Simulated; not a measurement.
Born–Oppenheimer molecular dynamics of CH2O2 + H2S (8 atoms, charge 0, multiplicity 1). It goes on from the last frame of an earlier run, with new velocities.

All numbers below come from RKS revPBE-D4/def2-SVP.

| Item | Value |
| --- | --- |
| ensemble | NVT, Langevin thermostat |
| time step | 0.5 fs |
| steps asked | 100 |
| set temperature | 400 K |
| friction | 0.02 /fs |
| seed | 663911 |

Frames 2.5 fs apart, positions in Å, forces in eV/Å.

Velocities at 0.0 fs (Å/ps):

```
S -5.21 0.92 4.54
H -3.89 32.94 1.03
H 8.73 10.41 -0.72
O 2.61 -4.09 -3.51
C 1.21 2.30 -3.25
O 9.02 -3.56 -1.43
H -14.47 24.08 -19.54
H -23.63 -2.72 -7.82
```

```xyz
8
Properties=species:S:1:pos:R:3:forces:R:3 time_fs=0.0 energy_less_start_eV=0.000 T=350
S 0.537 0.224 -2.609 1.04 -1.11 1.58
H 1.879 0.286 -2.150 -1.11 0.05 -0.50
H 0.283 -0.764 -1.588 0.05 1.15 -1.18
O 0.273 0.132 2.287 -0.25 -0.67 1.15
C -0.349 0.064 1.078 0.59 -0.66 -0.45
O -0.409 -0.951 0.376 -0.34 1.61 1.08
H 0.452 -0.749 2.784 -0.32 1.19 -1.60
H -0.699 1.164 0.846 0.34 -1.57 -0.08
8
Properties=species:S:1:pos:R:3:forces:R:3 time_fs=2.5 energy_less_start_eV=-0.149 T=590
S 0.525 0.222 -2.597 0.52 -0.14 0.34
H 1.829 0.388 -2.167 -0.47 -0.04 -0.20
H 0.296 -0.712 -1.613 -0.06 0.27 -0.25
O 0.281 0.124 2.278 -0.97 2.96 -0.83
C -0.341 0.073 1.068 0.65 -2.01 -0.52
O -0.386 -0.958 0.372 -0.33 2.03 1.24
H 0.419 -0.701 2.700 0.45 -2.40 0.40
H -0.730 1.115 0.831 0.21 -0.66 -0.19
8
Properties=species:S:1:pos:R:3:forces:R:3 time_fs=5.0 energy_less_start_eV=-0.214 T=666
S 0.511 0.217 -2.584 -0.93 0.66 -1.40
H 1.745 0.502 -2.204 0.99 0.09 0.44
H 0.283 -0.669 -1.631 -0.07 -0.67 0.85
O 0.285 0.126 2.263 -0.70 1.51 -0.17
C -0.325 0.071 1.055 0.64 -2.68 -0.32
O -0.369 -0.965 0.376 -0.21 1.51 0.92
H 0.396 -0.767 2.591 0.44 -1.18 0.09
H -0.758 1.039 0.803 -0.16 0.77 -0.42
8
Properties=species:S:1:pos:R:3:forces:R:3 time_fs=7.5 energy_less_start_eV=-0.166 T=649
S 0.499 0.216 -2.574 -0.95 0.55 -1.46
H 1.710 0.630 -2.213 0.75 -0.04 0.56
H 0.260 -0.664 -1.607 0.20 -0.44 0.77
O 0.287 0.130 2.246 -0.15 -2.26 0.74
C -0.305 0.049 1.040 -0.23 0.40 0.15
O -0.351 -0.967 0.385 -0.14 -0.56 -0.29
H 0.400 -0.887 2.475 0.24 2.22 -0.35
H -0.788 1.018 0.762 0.28 0.12 -0.13
8
Properties=species:S:1:pos:R:3:forces:R:3 time_fs=10.0 energy_less_start_eV=-0.059 T=608
S 0.481 0.215 -2.566 0.25 0.25 -0.16
H 1.713 0.770 -2.192 -0.80 -0.72 0.19
H 0.236 -0.685 -1.541 0.55 0.54 -0.20
O 0.291 0.125 2.230 -0.09 -1.65 0.35
C -0.290 0.033 1.029 -1.13 3.55 0.32
O -0.336 -0.968 0.394 -0.11 -2.49 -1.39
H 0.410 -0.881 2.338 0.57 1.19 0.62
H -0.803 1.020 0.711 0.75 -0.68 0.27
8
Properties=species:S:1:pos:R:3:forces:R:3 time_fs=12.5 energy_less_start_eV=0.036 T=506
S 0.464 0.211 -2.562 0.51 0.14 0.37
H 1.645 0.880 -2.145 -1.04 -0.90 0.03
H 0.249 -0.673 -1.487 0.53 0.84 -0.60
O 0.291 0.113 2.214 -0.35 1.67 0.23
C -0.284 0.032 1.019 -1.16 3.15 0.04
O -0.325 -0.979 0.396 -0.08 -2.50 -1.46
H 0.450 -0.818 2.240 1.23 -2.34 1.32
H -0.773 0.994 0.693 0.36 -0.05 0.06
8
Properties=species:S:1:pos:R:3:forces:R:3 time_fs=15.0 energy_less_start_eV=-0.169 T=665
S 0.450 0.207 -2.557 -0.01 0.00 -0.02
H 1.523 0.935 -2.098 -0.26 -0.39 0.16
H 0.281 -0.615 -1.453 0.26 0.47 -0.34
O 0.290 0.106 2.201 0.26 0.02 0.51
C -0.283 0.051 1.007 0.05 -1.36 -0.02
O -0.319 -1.001 0.393 -0.14 -0.27 -0.53
H 0.552 -0.847 2.224 0.41 -0.06 0.80
H -0.708 0.974 0.684 -0.58 1.59 -0.57
8
Properties=species:S:1:pos:R:3:forces:R:3 time_fs=17.5 energy_less_start_eV=-0.135 T=589
S 0.436 0.204 -2.552 -0.61 -0.17 -0.90
H 1.393 0.969 -2.044 0.70 0.50 0.36
H 0.328 -0.520 -1.423 -0.11 -0.29 0.30
O 0.292 0.105 2.193 1.11 -1.44 0.66
C -0.285 0.065 0.994 0.38 -2.88 -0.36
O -0.314 -1.022 0.387 -0.26 1.57 0.10
H 0.680 -0.873 2.259 -0.94 2.16 0.08
H -0.677 1.030 0.659 -0.27 0.54 -0.24
8
Properties=species:S:1:pos:R:3:forces:R:3 time_fs=20.0 energy_less_start_eV=-0.111 T=579
S 0.421 0.203 -2.549 0.07 0.49 -0.78
H 1.308 1.041 -1.971 0.27 0.37 -0.17
H 0.382 -0.424 -1.381 -0.35 -0.83 0.64
O 0.306 0.099 2.185 0.15 1.10 0.35
C -0.286 0.065 0.982 0.29 -2.32 -0.78
O -0.315 -1.033 0.379 -0.37 2.38 0.37
H 0.749 -0.774 2.296 -0.32 -0.02 -0.02
H -0.662 1.101 0.626 0.26 -1.18 0.38
8
Properties=species:S:1:pos:R:3:forces:R:3 time_fs=22.5 energy_less_start_eV=0.102 T=424
S 0.403 0.201 -2.549 1.02 0.99 0.94
H 1.264 1.120 -1.905 -0.55 -0.37 -0.98
H 0.437 -0.363 -1.308 -0.45 -0.60 -0.37
O 0.323 0.097 2.179 -1.90 4.30 -0.51
C -0.288 0.056 0.967 0.82 -1.99 0.07
O -0.319 -1.033 0.369 -0.43 2.02 0.20
H 0.798 -0.680 2.310 1.42 -3.19 0.37
H -0.631 1.105 0.627 0.08 -1.16 0.28
8
Properties=species:S:1:pos:R:3:forces:R:3 time_fs=25.0 energy_less_start_eV=0.098 T=450
S 0.387 0.201 -2.545 1.09 0.69 1.95
H 1.188 1.164 -1.886 -0.53 -0.34 -1.08
H 0.483 -0.347 -1.248 -0.52 -0.32 -1.36
O 0.335 0.110 2.171 0.65 0.13 0.12
C -0.286 0.040 0.952 1.66 -1.99 1.75
O -0.322 -1.024 0.361 -0.47 0.41 -0.55
H 0.907 -0.715 2.335 -1.27 0.87 -0.47
H -0.593 1.044 0.648 -0.62 0.54 -0.36
8
Properties=species:S:1:pos:R:3:forces:R:3 time_fs=27.5 energy_less_start_eV=0.075 T=434
S 0.372 0.202 -2.535 0.45 0.07 1.15
H 1.083 1.193 -1.921 0.03 0.32 -0.55
H 0.484 -0.354 -1.259 -0.42 -0.34 -1.12
O 0.347 0.124 2.164 1.17 -0.67 0.13
C -0.278 0.021 0.945 1.63 -0.53 2.74
O -0.330 -1.012 0.354 -0.36 -1.61 -1.34
H 0.955 -0.699 2.326 -1.65 1.37 -0.48
H -0.607 0.995 0.648 -0.85 1.38 -0.53
```

Of the whole run (50 fs, mean temperature of the second half 400 K): A run of 0.05 ps of so small a system gives no equilibrium averages.

Run time: 4.1 min on 1 thread of Intel(R) Xeon(R) Processor @ 2.50GHz (Skylake/Cascade Lake) (shared host), peak memory 0.11 GiB.
